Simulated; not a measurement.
The input, for the program:

```yaml
crystal:
  periodic: [false, false, false]
  atoms:
    - {symbol: Mo, position_ang: [0.000000, 0.000000, 0.000000]}
    - {symbol: Ge, position_ang: [0.000000, 0.000000, 2.249600]}
basis:
  gaussian: {orbitals: def2-TZVPP}
magnetization: {spin_polarized: false, initial_magnetization: 2}
correlation: {method: sc_nevpt2, electrons: outside_noble_gas, active_space: {window: {electrons: 10, orbitals: 10}, shells: [{species: Ge, l: s, shell: 4}, {species: Ge, l: p, shell: 4}, {species: Mo, l: s, shell: 5}, {species: Mo, l: d, shell: 4}]}}
```

```sh
$ dft run in.yaml --threads 2 --pin off --events-out ev --progress --plain --max-ram 24576MiB --backend cuda --devices 0, --max-vram 18GiB
```

The program prints:

```
1223 factors; integrals over basis functions are off by at most 1.5e-7 eV
mean field evaluation 1: about -58305.9652 eV, gradient 1.4e1 eV
mean field evaluation 2: about -58306.1606 eV, gradient 1.3e1 eV
mean field evaluation 4: about -58307.0199 eV, gradient 5.1e0 eV
mean field evaluation 8: about -58307.1653 eV, gradient 8.6e-1 eV
mean field evaluation 16: about -58307.1988 eV, gradient 6.8e-6 eV
mean field evaluation 32: about -58307.2004 eV, gradient 1.1e-3 eV
mean field evaluation 64: about -58306.1733 eV, gradient 1.8e0 eV
mean field evaluation 96: about -58305.9803 eV, gradient 5.4e-1 eV
mean field evaluation 128: about -58306.3102 eV, gradient 1.5e0 eV
mean field evaluation 160: about -58303.5711 eV, gradient 1.6e1 eV
mean field evaluation 192: about -58307.1916 eV, gradient 1.0e0 eV
mean field evaluation 224: about -58306.6096 eV, gradient 3.6e-1 eV
mean field evaluation 256: about -58306.6320 eV, gradient 2.1e-2 eV
mean field evaluation 288: about -58304.8407 eV, gradient 1.6e1 eV
mean field evaluation 320: about -58306.5759 eV, gradient 1.0e0 eV
mean field evaluation 352: about -58307.1988 eV, gradient 2.6e-3 eV
mean field evaluation 384: about -58307.1987 eV, gradient 3.9e-2 eV
mean field -58307.20043382 eV, -2142.7500939029 hartree, gradient 3.1e-6 eV, S^2 2.000000; 17 other end points of the search recorded, 0 dependent functions left out
reference -58307.20043382 eV, -2142.7500939029 hartree; 24, 22 occupied and 80, 82 virtual orbitals, 1223 factors
state -58311.30691206 eV, -2142.9010041949 hartree
state -58311.30691206 eV, -2142.9010041949 hartree; corrected -58315.41799721 eV, -2143.0520837875 hartree
Total energy: -58315.41799721 eV, -2143.0520837875 hartree
Checks for a lower state left out: starts, orbital_swaps
```

Ran on 2 threads of AMD EPYC 7R13 with a shared H100 80 GB, shared host: 24 s wall, 0.81 GiB peak host memory.
